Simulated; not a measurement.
Input file:

```yaml
crystal:
  periodic: [false, false, false]
  atoms:
    - {symbol: B, position_ang: [0.000000, -0.081894, 0.000000]}
    - {symbol: H, position_ang: [0.000000, 0.439190, -1.091073]}
    - {symbol: H, position_ang: [0.000000, 0.439190, 1.091073]}
basis:
  gaussian: {orbitals: "6-31++G**"}
total_charge: -1
magnetization: {spin_polarized: true, initial_magnetization: 0}
hamiltonian: {xc: {name: r2SCAN}}
```

```sh
$ dft run in.yaml --threads 1 --pin off --events-out ev --progress --plain --max-ram 2393MiB
```

Output:

```
301 factors; their error is unknown
mean field evaluation 1: about -704.5393 eV, gradient 4.4e0 eV
mean field evaluation 2: about -704.1483 eV, gradient 7.4e0 eV
mean field evaluation 4: about -704.7909 eV, gradient 6.0e-2 eV
mean field evaluation 8: about -704.7677 eV, gradient 3.5e-3 eV
mean field evaluation 16: about -705.2235 eV, gradient 9.2e-1 eV
mean field evaluation 32: about -704.7677 eV, gradient 1.0e-3 eV
mean field evaluation 64: about -705.1586 eV, gradient 4.1e-1 eV
mean field -705.25269266 eV, -25.9175584176 hartree, gradient 5.6e-6 eV, S^2 0.898909; 8 other end points of the search recorded, 0 dependent functions left out
reference -705.25272459 eV, -25.9175595913 hartree; 4, 4 occupied and 27, 27 virtual orbitals, 301 factors
Total energy: -705.25272459 eV, -25.9175595913 hartree
```

Ran on 1 thread of Intel Xeon, shared host: 3.2 s wall, 0.15 GiB peak host memory.
